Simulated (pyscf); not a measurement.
Optimised with ωB97X-D3(BJ)/def2-SVP in PySCF. MP2 and CC: frozen core, UHF for open shells. ΔMP2 is the change of the MP2 total energy from the triple- to the quadruple-zeta basis.

Problem. PBE/def2-TZVP puts the barrier of H₂N–SiH: [singlet] + ammonia (NH₃) → HN=SiH₂ + ammonia (NH₃) (concerted two-bond exchange; singlet surface; H–N, H–N broken, H–Si, H–N formed) at 128.8 kJ/mol and the reaction energy at +62.8 kJ/mol, from the separated reactants. What do B3LYP-D3(BJ)/def2-TZVP, ωB97M-D3(BJ)/def2-TZVP, CCSD(T)/def2-TZVPP + ΔMP2(QZVPP) give on the same structures?

Solution. B3LYP-D3(BJ): ΔE‡ = 155.9 kJ/mol, ΔE = +66.1 kJ/mol; ωB97M-D3(BJ): ΔE‡ = 175.6 kJ/mol, ΔE = +76.0 kJ/mol; CCSD(T): ΔE‡ = 173.9 kJ/mol, ΔE = +64.7 kJ/mol. PBE's barrier lies under all of them, by 27.1 to 46.8 kJ/mol. Its reaction energy lies under all of them, by 2.0 to 13.2 kJ/mol. Low barriers are usual for a GGA, whose delocalisation error favours stretched bonds. On the reactant side the descent ends in a complex, 25.6 kJ/mol under the separated species and 195.1 kJ/mol under the saddle at ωB97X-D3(BJ)/def2-TZVP. On the product side the descent ends in a complex, 21.1 kJ/mol under the separated species and 122.7 kJ/mol under the saddle at ωB97X-D3(BJ)/def2-TZVP. The products may also form a dative adduct at HN=SiH₂; it and routes through it were not searched. The same reactants have a lower exit, to H₂N–Si:–NH₂ [singlet] + H₂ (barrier +78.6 kJ/mol at ωB97M-D3(BJ), against +175.6 kJ/mol here). One saddle was located; it need not be the lowest between these sides. The CCSD(T) − MP2 part came from the unnamed code, without density fitting, on the same reference.
